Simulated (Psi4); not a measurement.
# CH5Si (SMILES [CH2][SiH3]) at UCCSD(T)/def2-SVP (sweep point 3), part 2 of 2

Psi4 1.11. Earlier steps stand in the parts before.

**3. The singlet cation**

Input file ch5si.inp:

```
memory 1600 MB

molecule geom {
  1 1
  C     -0.172600    -1.103000     0.047400
  Si     0.132300     0.709800    -0.029000
  H     -1.139000    -1.522200     0.308500
  H      0.588300    -1.834800    -0.203800
  H     -0.191200     1.256600    -1.379100
  H     -0.719700     1.420100     0.961800
  H      1.563100     1.005600     0.248500
  symmetry c1
}

set globals {
  basis           def2-SVP
  puream          true
  scf_type        pk
  num_frozen_docc 6
  d_convergence   0.0001
  e_convergence   0.0001
}

energy("ccsd(t)")
```

Command:

```console
$ psi4 -i ch5si.inp -o ch5si.out -n 1
```

ch5si.out:

```text
Psi4 1.11 release

   => Loading Basis Set <=

    Name: DEF2-SVP
    Role: ORBITAL
    Keyword: BASIS

         ---------------------------------------------------------
                                   SCF
                              RHF Reference
                        1 Threads,   1525 MiB Core
         ---------------------------------------------------------

  ==> Geometry <==

    Molecular point group: c1
    Full point group: C1

    Geometry (in Angstrom), charge = 1, multiplicity = 1:

       Center              X                  Y                   Z               Mass
    ------------   -----------------  -----------------  -----------------  -----------------
         C           -0.211084974938    -1.257386439403     0.054222731948    12.000000000000
         SI           0.093815025062     0.555413560597    -0.022177268052    27.976926534650
         H           -1.177484974938    -1.676586439403     0.315322731948     1.007825032230
         H            0.549815025062    -1.989186439403    -0.196977268052     1.007825032230
         H           -0.229684974938     1.102213560597    -1.372277268052     1.007825032230
         H           -0.758184974938     1.265713560597     0.968622731948     1.007825032230
         H            1.524615025062     0.851213560597     0.255322731948     1.007825032230

  Running in c1 symmetry.

  Rotational constants: A =      2.23180  B =      0.40239  C =      0.38621 [cm^-1]
  Rotational constants: A =  66907.57710  B =  12063.20013  C =  11578.32774 [MHz]
  Nuclear repulsion =   56.021931243613906

  Charge       = 1
  Multiplicity = 1
  Electrons    = 24
  Nalpha       = 12
  Nbeta        = 12

  ==> Algorithm <==

  SCF Algorithm Type is PK.
  DIIS enabled.
  MOM disabled.
  Fractional occupation disabled.
  Guess Type is SAD.
  Energy threshold   = 1.00e-04
  Density threshold  = 1.00e-04
  Integral threshold = 1.00e-12

  ==> Primary Basis <==

  Basis Set: DEF2-SVP
    Blend: DEF2-SVP
    Number of shells: 29
    Number of basis functions: 57
    Number of Cartesian functions: 59
    Spherical Harmonics?: true
    Max angular momentum: 2

  ==> Integral Setup <==

  Using in-core PK algorithm.
   Calculation information:
      Number of atoms:                   7
      Number of AO shells:              29
      Number of primitives:             55
      Number of atomic orbitals:        59
      Number of basis functions:        57

      Integral cutoff                 1.00e-12
      Number of threads:                 1

  Performing in-core PK
  Using 2734062 doubles for integral storage.
  We computed 94188 shell quartets total.
  Whereas there are 94830 unique shell quartets.

  ==> DiskJK: Disk-Based J/K Matrices <==

    J tasked:                  Yes
    K tasked:                  Yes
    wK tasked:                  No
    Memory [MiB]:             1144
    Schwarz Cutoff:          1E-12

  Minimum eigenvalue in the overlap matrix is 8.3277463434E-03.
  Reciprocal condition number of the overlap matrix is 1.7753980084E-03.
    Using symmetric orthogonalization.

  ==> Pre-Iterations <==

  SCF Guess: Superposition of Atomic Densities via on-the-fly atomic UHF (no occupation information).

   -------------------------
    Irrep   Nso     Nmo
   -------------------------
     A         57      57
   -------------------------
    Total      57      57
   -------------------------

  ==> Iterations <==

                        Total Energy        Delta E     RMS |[F,P]|

   @RHF iter SAD:  -328.77445314672354   -3.28774e+02   0.00000e+00
   @RHF iter   1:  -329.15453049334553   -3.80077e-01   3.66469e-03 DIIS/ADIIS
   @RHF iter   2:  -329.20675999101326   -5.22295e-02   1.07083e-03 DIIS/ADIIS
   @RHF iter   3:  -329.21400188922684   -7.24190e-03   4.49526e-04 DIIS/ADIIS
   @RHF iter   4:  -329.21511282898820   -1.11094e-03   1.39084e-04 DIIS/ADIIS
   @RHF iter   5:  -329.21531519237573   -2.02363e-04   2.98908e-05 DIIS
   @RHF iter   6:  -329.21532346748239   -8.27511e-06   6.26098e-06 DIIS
  Energy and wave function converged.

  ==> Post-Iterations <==

    Orbital Energies [Eh]
    ---------------------

    Doubly Occupied:

       1A    -68.975330     2A    -11.629146     3A     -6.351778
       4A     -4.462754     5A     -4.461180     6A     -4.460691
       7A     -1.228630     8A     -0.958100     9A     -0.917515
      10A     -0.779342    11A     -0.691101    12A     -0.680971

    Virtual:

      13A     -0.270590    14A     -0.052517    15A     -0.023312
      16A      0.006845    17A      0.026775    18A      0.028061
      19A      0.063529    20A      0.168546    21A      0.270276
      22A      0.275536    23A      0.309860    24A      0.336735
      25A      0.399995    26A      0.420126    27A      0.449889
      28A      0.515021    29A      0.525193    30A      0.540823
      31A      0.589819    32A      0.620556    33A      0.639289
      34A      0.719061    35A      0.896746    36A      0.942730
      37A      0.946090    38A      1.144048    39A      1.389845
      40A      1.435026    41A      1.550262    42A      1.599355
      43A      1.614387    44A      1.623931    45A      1.732961
      46A      1.766646    47A      1.780131    48A      1.904153
      49A      1.996913    50A      2.049900    51A      2.078169
      52A      2.149099    53A      2.266368    54A      2.306605
      55A      2.415710    56A      2.833079    57A      2.915225

    Final Occupation by Irrep:
              A
    DOCC [    12 ]
    NA   [    12 ]
    NB   [    12 ]

  @RHF Final Energy:  -329.21532346748239

   => Energetics <=

    Nuclear Repulsion Energy =             56.0219312436139063
    One-Electron Energy =                -559.2813836874736353
    Two-Electron Energy =                 174.0441289763773796
    Total Energy =                       -329.2153234674823352

Computation Completed

Properties will be evaluated at   0.000000,   0.000000,   0.000000 [a0]

Properties computed using the SCF density matrix

 Multipole Moments:

 ------------------------------------------------------------------------------------
     Multipole            Electronic (a.u.)      Nuclear  (a.u.)        Total (a.u.)
 ------------------------------------------------------------------------------------

 L = 1.  Multiply by 2.5417464519 to convert [e a0] to [Debye]
 Dipole X            :         -0.2209902           -0.0831940           -0.3041842
 Dipole Y            :         -1.2487334           -0.4065953           -1.6553287
 Dipole Z            :          0.0227365           -0.0285948           -0.0058583
 Magnitude           :                                                    1.6830554

 ------------------------------------------------------------------------------------

	total time  =          1 seconds =       0.02 minutes
 MINTS: Wrapper to libmints.

   Calculation information:
      Number of threads:                 1
      Number of atoms:                   7
      Number of AO shells:              29
      Number of SO shells:              29
      Number of primitives:             55
      Number of atomic orbitals:        59
      Number of basis functions:        57

      Number of irreps:                  1
      Integral cutoff                 1.00e-12
      Number of functions per irrep: [  57 ]

 OEINTS: Overlap, kinetic, potential, dipole, and quadrupole integrals
         stored in file 35.

      Computing two-electron integrals...done
      Computed 1337742 non-zero two-electron integrals.
        Stored in file 33.

	Wfn Parameters:
	--------------------
	Wavefunction         = CCSD_T
	Number of irreps     = 1
	Number of MOs        = 57
	Number of active MOs = 51
	AO-Basis             = NONE
	Semicanonical        = false
	Reference            = RHF
	Print Level          = 1

	IRREP	# MOs	# FZDC	# DOCC	# SOCC	# VIRT	# FZVR
	-----	-----	------	------	------	------	------
	 A	   57	    6	    6	    0	    45	    0
	Transforming integrals...
	IWL integrals will be deleted.
	(OO|OO)...
	Presorting SO-basis two-electron integrals.
	Sorting File: SO Ints (nn|nn) nbuckets = 1
	Constructing frozen core operators
	Starting first half-transformation.
	Sorting half-transformed integrals.
	First half integral transformation complete.
	Starting second half-transformation.
	Two-electron integral transformation complete.
	(OO|OV)...
	Starting second half-transformation.
	Two-electron integral transformation complete.
	(OO|VV)...
	Starting second half-transformation.
	Two-electron integral transformation complete.
	(OV|OO)...
	Starting first half-transformation.
	Sorting half-transformed integrals.
	First half integral transformation complete.
	Starting second half-transformation.
	Two-electron integral transformation complete.
	(OV|OV)...
	Starting second half-transformation.
	Two-electron integral transformation complete.
	(OV|VV)...
	Starting second half-transformation.
	Two-electron integral transformation complete.
	(VV|OO)...
	Starting first half-transformation.
	Sorting half-transformed integrals.
	First half integral transformation complete.
	Starting second half-transformation.
	Two-electron integral transformation complete.
	(VV|OV)...
	Starting second half-transformation.
	Two-electron integral transformation complete.
	(VV|VV)...
	Starting second half-transformation.
	Two-electron integral transformation complete.
	Frozen core energy     =   -354.84257535404845

	Size of irrep 0 of <ab|cd> integrals:      4.101 (MW) /     32.805 (MB)
	Total:                                     4.101 (MW) /     32.805 (MB)

	Size of irrep 0 of <ia|bc> integrals:      0.547 (MW) /      4.374 (MB)
	Total:                                     0.547 (MW) /      4.374 (MB)

	Size of irrep 0 of tijab amplitudes:       0.073 (MW) /      0.583 (MB)
	Total:                                     0.073 (MW) /      0.583 (MB)

	Nuclear Rep. energy          =     56.02193124361391
	SCF energy                   =   -329.21532346748239
	One-electron energy          =    -50.27812410160587
	Two-electron energy          =     19.88344442643623
	Reference energy             =   -329.21532378560420

	total time  =          1 seconds =       0.02 minutes
            **************************
            *                        *
            *        CCENERGY        *
            *                        *
            **************************

    Nuclear Rep. energy (wfn)     =   56.021931243613906
    SCF energy          (wfn)     = -329.215323467482392
    Reference energy    (file100) = -329.215323785604198

    Input parameters:
    -----------------
    Wave function   =     CCSD_T
    Reference wfn   =     RHF
    Brueckner       =     No
    Memory (Mbytes) =     1600.0
    Maxiter         =     50
    R_Convergence   =     1.0e-07
    E_Convergence   =     1.0e-04
    Restart         =     Yes
    DIIS            =     Yes
    AO Basis        =     NONE
    ABCD            =     NEW
    Cache Level     =     2
    Cache Type      =     LOW
    Print Level     =     1
    Num. of threads =     1
    # Amps to Print =     10
    Print MP2 Amps? =     No
    Analyze T2 Amps =     No
    Print Pair Ener =     No
    Local CC        =     No
    SCS-MP2         =     False
    SCSN-MP2        =     False
    SCS-CCSD        =     False

MP2 correlation energy -0.2053639280649849
                Solving CC Amplitude Equations
                ------------------------------
  Iter             Energy              RMS        T1Diag      D1Diag    New D1Diag    D2Diag
  ----     ---------------------    ---------   ----------  ----------  ----------   --------
     0        -0.205363928064985    0.000e+00    0.000000    0.000000    0.000000    0.116856
     1        -0.237695838342678    6.810e-02    0.011137    0.035113    0.035113    0.138990
     2        -0.248813347505143    2.735e-02    0.015603    0.048864    0.048864    0.152716
     3        -0.251115011440989    1.723e-02    0.019891    0.063815    0.063815    0.156396
     4        -0.251501997559528    9.543e-03    0.025356    0.083100    0.083100    0.161170
     5        -0.251552812441773    3.940e-03    0.027706    0.091585    0.091585    0.162781
     6        -0.251620754243613    1.523e-03    0.028684    0.095147    0.095147    0.163386
     7        -0.251623413170981    3.469e-04    0.028758    0.095446    0.095446    0.163422
     8        -0.251625631567362    1.385e-04    0.028763    0.095476    0.095476    0.163420
     9        -0.251626120172829    6.988e-05    0.028778    0.095534    0.095534    0.163422
    10        -0.251625099922934    4.019e-05    0.028775    0.095521    0.095521    0.163413
    11        -0.251625692720226    1.788e-05    0.028777    0.095529    0.095529    0.163412
    12        -0.251626202875096    7.799e-06    0.028776    0.095524    0.095524    0.163411
    13        -0.251626521210523    3.312e-06    0.028776    0.095527    0.095527    0.163411
    14        -0.251626543117035    1.200e-06    0.028776    0.095527    0.095527    0.163412
    15        -0.251626513744405    4.635e-07    0.028776    0.095527    0.095527    0.163412
    16        -0.251626491243197    1.913e-07    0.028776    0.095528    0.095528    0.163412
    17        -0.251626489667874    5.328e-08    0.028776    0.095528    0.095528    0.163412

    Iterations converged.

    Largest TIA Amplitudes:
              4   0        -0.0937827280
              4  14        -0.0141704653
              5   2        -0.0128808244
              1   6         0.0091303777
              3   4         0.0090733067
              3   1        -0.0086607506
              3   3         0.0083926095
              3  22         0.0078393530
              4  24         0.0072278181
              5  23        -0.0069054693

    Largest TIjAb Amplitudes:
      4   4   0   0        -0.0531456822
      0   0   0   0        -0.0506003276
      3   3   0   0        -0.0387032088
      5   5   2   2        -0.0329375624
      2   2  19  19        -0.0322450929
      4   4   3   3        -0.0261884691
      5   5   8   8        -0.0258308433
      4   4   9   9        -0.0258308284
      0   2   0  25         0.0222804762
      2   0  25   0         0.0222804762

    SCF energy       (wfn)                    = -329.215323467482392
    Reference energy (file100)                = -329.215323785604198

    Opposite-spin MP2 correlation energy      =   -0.175552723620899
    Same-spin MP2 correlation energy          =   -0.029811204444086
    Singles MP2 correlation energy            =   -0.000000000000000
    MP2 correlation energy                    =   -0.205363928064985
      * MP2 total energy                      = -329.420687713669167

    Opposite-spin CCSD correlation energy     =   -0.219077050530713
    Same-spin CCSD correlation energy         =   -0.032549439137162
    Singles CCSD correlation energy           =    0.000000000000000
    CCSD correlation energy                   =   -0.251626489667874
      * CCSD total energy                     = -329.466950275272097

            **************************
            *                        *
            *        CCTRIPLES       *
            *                        *
            **************************

    Wave function   =    CCSD_T
    Reference wfn   =      RHF

    Nuclear Rep. energy (wfn)                =   56.021931243613906
    SCF energy          (wfn)                = -329.215323467482392
    Reference energy    (file100)            = -329.215323785604198
    CCSD energy         (file100)            =   -0.251626489667874
    Total CCSD energy   (file100)            = -329.466950275272097

    Number of ijk index combinations:               56
    Approx. words needed per explicit thread:          364500
    Number of threads for explicit ijk threading:    1

    MKL num_threads set to 1 for explicit threading.

    (T) energy                                =   -0.006364433944154
      * CCSD(T) total energy                  = -329.473314709216254

    Psi4 run time: 0:00:08.07
```

Wall time 9.6 s (1 thread of Intel Xeon Platinum 8488C (Sapphire Rapids), shared host); peak memory 0.26 GiB.

**4. Summary of results**

What follows sums up all 2 parts.

At UCCSD(T)/def2-SVP (sweep point 3), 6 core orbitals frozen:

| quantity | value |
| --- | --- |
| doublet CH5Si: total energy | -329.81213 Eh |
| doublet CH5Si: HOMO energy (Hartree–Fock orbitals) (highest over α and β) | -10.51 eV |
| doublet CH5Si: LUMO energy (Hartree–Fock orbitals) (lowest over α and β) | 2.48 eV |
| doublet CH5Si: correlation energy (6 core orbitals frozen) | -269.2 mEh |
| doublet CH5Si: (T) correction | -5.79 mEh |
| doublet CH5Si: ⟨S²⟩ of the reference determinant | 0.760 |
| doublet CH5Si: T1 diagnostic | 0.016 |
| singlet cation: total energy | -329.47331 Eh |
| singlet cation: HOMO energy (Hartree–Fock orbitals) | -18.53 eV |
| singlet cation: LUMO energy (Hartree–Fock orbitals) | -7.36 eV |
| singlet cation: HOMO–LUMO gap (Hartree–Fock orbitals) | 11.17 eV |
| singlet cation: correlation energy (6 core orbitals frozen) | -258.0 mEh |
| singlet cation: (T) correction | -6.36 mEh |
| singlet cation: T1 diagnostic | 0.029 |
| vertical ionisation energy (to the singlet cation) | 9.220 eV |

In words: The vertical ionisation energy comes to 9.22 eV (213 kcal/mol). Only the singlet of the ionised species was computed; a triplet could lie lower. The triples (doublet CH5Si) make up 2.2 % of the correlation energy. The T1 diagnostic (singlet cation) of 0.029 is above the customary mark for such species, so a single reference may not serve. The triples (singlet cation) make up 2.5 % of the correlation energy.
